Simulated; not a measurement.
**Rock-salt SrTe**

Level of theory: PBE (plane waves, PAW).

Run with plane-wave cutoff 520 eV, 10×10×10 k mesh, scalar-relativistic PAW data made under PBE.

Cell (relaxed at this level):

SrTe is modelled in the cubic space group Fm-3m (No. 225), the rock salt structure, Pearson symbol cF8. Conventional cell: a = 6.7185 Å, b = 6.7185 Å, c = 6.7185 Å, α = 90.00°, β = 90.00°, γ = 90.00°. Sr on 4a is surrounded by 6 Te at 3.359 Å (octahedral). Te on 4b has 6 Sr at 3.359 Å (octahedral). (Neighbours: up to the widest gap in distance over summed covalent radii, below 1.35, at either atom; cation-cation and far metal-metal contacts left out.)
(The calculation used a cell of 2 atoms; values per cell refer to that cell.)

* **elastic constant C11**: 75.0 GPa
* **elastic constant C12**: 11.1 GPa
* **elastic constant C44**: 14.8 GPa
* **Voigt–Reuss–Hill bulk modulus**: 32.4 GPa
* **polycrystal shear modulus (Hill average)**: 20.2 GPa
* **Young modulus**: 50.3 GPa
* **Poisson ratio**: 0.241

Elastic constants are with the ions relaxed.

Spin–orbit coupling is not included.

Computed values are for the static lattice.

The result took around 2.0 core-minutes (rough).

The program is an electronic-structure code.
